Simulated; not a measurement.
Solid ammonia was calculated with LDA (PAW).

Numerical settings: plane-wave cutoff 520 eV, 8×8×8 k mesh, Fermi–Dirac smearing 0.01 eV, scalar-relativistic PAW data made under PBE.

Shape and atoms are relaxed at each volume.

The direct gap at Γ against volume; x = 100 ln(V/6.618 Å³). One gap is withheld.

```csv
V (Å³/atom),x,gap (eV)
6.353,-4.09,?
6.485,-2.03,4.644
6.618,0.00,4.566
6.750,1.97,4.494
6.882,3.91,4.426
```

**Question.** Fit a straight line to the rows shown, give the volume deformation potential and predict the withheld gap.

**Answer.** Means of the 4 rows: x̄ = 0.963, ȳ = 4.5325 eV. Σ(x − x̄)(y − ȳ) = -0.7186 and Σ(x − x̄)² = 19.584, so the slope is -0.0367 eV per unit of x, and dE_g/d ln V = -3.7 eV. At x = -4.09: 4.5325 + (-0.0367) × (-4.09 − (0.963)) = 4.718 eV. The run gives 4.727 eV, 0.009 eV above the line, as the curve bends the same way over all rows.
